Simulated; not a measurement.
# Structure relaxation of SrTe₃

Computed with DFT PBE, scalar-relativistic, plane waves, PAW. Cutoff 420 eV, Γ-centred k mesh, Gaussian smearing, no spin polarisation in the final step.

SrTe₃ was placed on the anti-Na3As structure type (P6_3/mmc, No. 194), with Sr in place of As, Te in place of Na, at a guessed volume.

```xyz
8
Lattice="5.8558 0.0000 0.0000 -2.9279 5.0713 0.0000 0.0000 0.0000 10.2303" Properties=species:S:1:pos:R:3 pbc="T T T"
Sr    0.0000    3.3809    2.5576
Sr    2.9279    1.6904    7.6727
Te    0.0000    0.0000    2.5576
Te    0.0000    0.0000    7.6727
Te    0.0000    3.3809    5.9673
Te    2.9279    1.6904    0.8522
Te    0.0000    3.3809    9.3781
Te    2.9279    1.6904    4.2630
```

Cell and atoms relax at zero pressure; the relaxation can't lower the symmetry of the start.

The zero of energy is the elements' standard structures at the same level; no fitted shifts are applied.

Which crystal results?

It keeps P6_3/mmc (No. 194). The result has the Na3As structure. Conventional cell: a = 5.366 Å, c = 12.047 Å. Around Sr lie 3 Te at 3.10 Å, 2 Te at 3.41 Å and 6 Te at 4.05 Å; Te on Wyckoff site b (2 atoms of the primitive cell) is coordinated by 3 Sr at 3.10 Å; around Te on Wyckoff site f (4 atoms of the primitive cell) lie 3 Te at 3.20 Å and 1 Sr at 3.41 Å.

```xyz
8
Lattice="5.3660 0.0000 0.0000 -2.6830 4.6471 0.0000 0.0000 0.0000 12.0470" Properties=species:S:1:pos:R:3 pbc="T T T"
Sr    0.0000    3.0981    3.0118
Sr    2.6830    1.5490    9.0353
Te    0.0000    0.0000    3.0118
Te    0.0000    0.0000    9.0353
Te    0.0000    3.0981    6.4261
Te    2.6830    1.5490    0.4026
Te    0.0000    3.0981   11.6445
Te    2.6830    1.5490    5.6210
```

What are its volume, energy, density and gap?

The volume per atom is 37.55 Å³, the density is 5.20 g/cm³ and the energy over the elements is -0.56 eV/atom. The gap on the 12×12×4 mesh is 0 eV (a metal).

The final run used a 12×12×4 mesh on its 8-atom cell and 0.10 eV smearing. The k mesh leaves about 4 meV/atom of noise in metals. Spin–orbit coupling is left out. Symmetry constrained the relaxation, so the result can be a saddle point.

Cost: 3 runs of about 8.5 core-minutes in all, on Intel Xeon Platinum 8375C (Ice Lake) (shared hosts).